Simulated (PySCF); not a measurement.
C3H3NO, SMILES c1cnoc1, point group Cs.

Force field and properties: B3LYP/pcSseg-1 (PySCF, grid level 2). Vibrational terms come from second-order perturbation theory with semi-diagonal cubic constants, by steps of ±0.6 along the normal coordinates of each isotopologue. The parent has the commonest isotopes.

Equilibrium geometry (Å):

```csv
atom,x,y,z
C1,0.0108,0.7776,-0.1350
C2,1.0888,-0.1454,-0.0306
N3,0.6777,-1.3697,0.1794
O4,-0.7152,-1.2858,0.2202
C5,-1.0832,-0.0078,0.0319
H6,0.0511,1.8437,-0.3055
H7,2.1541,0.0420,-0.1016
H8,-2.1478,0.1830,0.0430
```

**Question.** How much do zero-point and thermal motion change the parent's shieldings?

**Answer.** 
```csv
atom,σe (ppm),"anharmonic part, 0 K","harmonic part, 0 K",Δσ at 0 K,Δσ at 100 K,Δσ at 500 K
C1,72.51,-1.37,-2.57,-3.94,-3.95,-4.39
C2,24.86,-1.79,-1.82,-3.61,-3.63,-4.09
N3,-183.64,-6.62,-7.22,-13.84,-13.93,-16.56
O4,-105.15,-6.98,-8.88,-15.86,-15.95,-18.45
C5,14.00,-1.99,-2.28,-4.27,-4.29,-4.91
H6,25.26,-0.09,-0.30,-0.39,-0.39,-0.41
H7,23.36,-0.14,-0.28,-0.43,-0.43,-0.46
H8,23.08,-0.13,-0.31,-0.44,-0.44,-0.47
```

**Question.** And the bond lengths, in the parent and with ²H at 7?

**Answer.** 
| bond | re (Å) | ⟨r⟩ at 0 K | between mean positions | ⟨r⟩, labelled |
| --- | --- | --- | --- | --- |
| C1–C2 | 1.4230 | 1.4315 | 1.4297 | 1.4313 |
| C2–N3 | 1.3084 | 1.3144 | 1.3125 | 1.3143 |
| N3–O4 | 1.3961 | 1.4075 | 1.4059 | 1.4073 |
| O4–C5 | 1.3432 | 1.3511 | 1.3493 | 1.3511 |
| C5–C1 | 1.3571 | 1.3641 | 1.3622 | 1.3642 |
| C1–H6 | 1.0803 | 1.1001 | 1.0829 | 1.1001 |
| C2–H7 | 1.0839 | 1.1044 | 1.0883 | 1.0990 |
| C5–H8 | 1.0817 | 1.1019 | 1.0851 | 1.1018 |

The study (236 SCF points, 100 basis functions) took 26 min on 1 thread of Intel Xeon Platinum 8488C, shared host (rough), peak memory 0.55 GiB, launched as `OMP_NUM_THREADS=1 python ens_run.py task.json out`.
